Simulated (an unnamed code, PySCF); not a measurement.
System: sum formula LiOH (charge 0, singlet). SMILES: [OH][Li]
Geometry: optimised at B3LYP-D3(BJ)/def2-TZVP (unnamed code).


Quantity: enthalpy of formation at 298 K (from the atomisation energy, B3LYP-D3(BJ)/def2-TZVP harmonic zero-point and thermal terms from PySCF, and the atoms' enthalpies of formation in the G2/97 table; no spin-orbit terms, and no core term in the frozen-core levels), in eV. Cores are frozen in the correlated levels unless marked. UHF or UKS for open shells. No spin-orbit coupling. Non-relativistic. FCI takes restricted orbitals. The coupled-cluster limit lacks core correlation, which all-electron functionals hold. CBS marks a two-point X^-3 extrapolation of the correlation energy; Hartree-Fock from the larger set.

```csv
level,program,enthalpy of formation at 298 K (eV)
PBE0-D4/def2-TZVP,unnamed code + dftd4,-1.97
PBE0-D4/def2-TZVPD,unnamed code + dftd4,-2.03
LC-wPBE-D3(BJ)/def2-TZVPD,unnamed code + dftd3,-2.19
MP2/6-31G*,unnamed code,-1.24
```

Q: Estimate the value at CCSD(T)/CBS(def2-TZVPPD,def2-QZVPPD) as computed with the unnamed code.

A: -2.42 eV
